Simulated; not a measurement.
C4H5F can be A, `C#CC(C)F`, or B, `C=C=CCF`.

Program: an electronic-structure code. Geometries: PBE0-D4/def2-TZVP. ΔE: electronic, gas phase. CCSD(T)/CBS adds triple-zeta CCSD(T) − MP2 to the extrapolated MP2 energy (def2 sets, frozen cores). Functionals use def2-TZVPP. One conformer a species, not always the lowest.

(1) Which is lower in electronic energy at CCSD(T)/CBS, and by how much? (An estimate is asked.)

(2) Give E(B) − E(A) in kJ/mol with PBE0-D4, B2PLYP, r2SCAN-D4, PBE-D4, CCSD/def2-TZVPP, CCSD(T)/def2-SVP, ωB97M-V. (Estimate.)

(3) Does the order hold for the free energy at 298.15 K (harmonic terms from PBE0-D4)? (An estimate is asked.)

Largest T1 diagnostic: 0.012.

## Answers

(1) The calculation gave: A, by 0.6 kJ/mol. So small a gap doesn't settle the order.

(2) The calculation gave: PBE0-D4 -16.5, B2PLYP -4.4, r2SCAN-D4 -16.7, PBE-D4 -22.0, CCSD/def2-TZVPP 0.9, CCSD(T)/def2-SVP 1.7, ωB97M-V -6.6. The order is the other way round with PBE0-D4, B2PLYP, r2SCAN-D4, PBE-D4, ωB97M-V.

(3) The program gave: Too close to call: G(B) − G(A) = -0.1 kJ/mol, for one conformer each.

Leaving LDA and LC-ωPBE aside and taking each functional with its dispersion term where it has one, the values, not all of them listed here, spread over 20.5 kJ/mol, from PBE-D4 to PBE-QIDH. From BLYP to BHLYP (50 % exact exchange), in def2-TZVPP and without D4, E(B) − E(A) moves by +10.7 kJ/mol.

Wall times of runs on species here (10 atoms): PBE-D4/def2-TZVPP single point (2 runs), 1.9 to 3.5 s each; r2SCAN-D4/def2-TZVPP single point (2 runs), 3.5 to 7 s each; wB97M-V/def2-TZVPP single point (2 runs), 8 to 16 s each; PBE0-D4/def2-TZVP vibrational analysis (2 runs), 1.7 to 3.2 min each. They ran on 2 to 4 threads of Arm Neoverse V1 (where recorded). Some hosts were shared, so the times are rough. The program was a development build.
